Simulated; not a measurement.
C3H5F can be A, `C=CCF`, or B, `C=C(C)F`.

Computed with an electronic-structure code on PBE0-D4/def2-TZVP structures; ΔE is electronic, products minus reactants. CCSD(T)/CBS adds triple-zeta CCSD(T) − MP2 to the extrapolated MP2 energy (def2 sets, frozen cores). This one scheme is used for every species. DFT in def2-TZVPP. B3LYP here is the variant with VWN-RPA as its local correlation; programs differ in this. One conformer a species, not always the lowest.

A:

Z-matrix (Å, degrees):
```
C
C 1 1.487
F 1 1.377 2 112.0
H 1 1.097 2 110.6 3 120.4
H 1 1.097 2 110.6 3 -120.4
C 2 1.323 1 124.9 3 -0.0
H 2 1.088 1 114.5 3 -180.0
H 6 1.083 2 121.1 1 180.0
H 6 1.083 2 121.1 1 -0.0
```

B:

Z-matrix (Å, degrees):
```
C
C 1 1.480
H 1 1.093 2 110.3
H 1 1.093 2 110.3 3 118.5
H 1 1.089 2 110.7 3 -120.7
F 2 1.347 1 111.9 3 -59.2
C 2 1.321 1 128.8 3 120.8
H 7 1.082 2 120.9 1 180.0
H 7 1.080 2 120.0 1 -0.0
```

Problem. Which is lower in electronic energy at CCSD(T)/CBS, and by how much? (Best estimate.)

Solution. The program gave: B, by 27.3 kJ/mol.

Problem. Give E(B) − E(A) in kJ/mol with B3LYP, CCSD/def2-TZVPP, CCSD(T)/def2-SVP, BLYP-D4, PBE-D4, HF/def2-TZVPP, B2PLYP. (An estimate is asked.)

Solution. The program gave: B3LYP -30.0, CCSD/def2-TZVPP -26.4, CCSD(T)/def2-SVP -27.7, BLYP-D4 -30.9, PBE-D4 -34.7, HF/def2-TZVPP -22.8, B2PLYP -29.4. None reverses the order clearly.

Problem. Does the order hold for the free energy at 298.15 K (harmonic terms from PBE0-D4)? (Best estimate.)

Solution. The calculation gave: Yes: G(B) − G(A) = -29.2 kJ/mol, for one conformer each.

Largest T1 diagnostic: 0.011.

In def2-TZVPP, CCSD(T) changes the Hartree–Fock value by −4.8 kJ/mol (the triples alone add −1.1 kJ/mol) and MP2 changes it by −7.0 kJ/mol. From BLYP to BHLYP (50 % exact exchange), in def2-TZVPP and without D4, E(B) − E(A) moves by +3.4 kJ/mol.

Wall-clock times of runs on species here (9 atoms): BLYP-D4/def2-TZVPP single point (2 runs), 1.1 to 1.8 s each; PBE0-D4/def2-TZVPP single point (2 runs), 1.4 to 2.4 s each; PBE0-D4/def2-TZVP relaxation (2 runs), 11 to 18 s each; PBE0-D4/def2-TZVP vibrational analysis (2 runs), 53 to 89 s each. They ran on 2 to 4 threads of AMD EPYC 7R13 or Arm Neoverse V1. The hosts were shared, so the times are rough. The program was a development build.
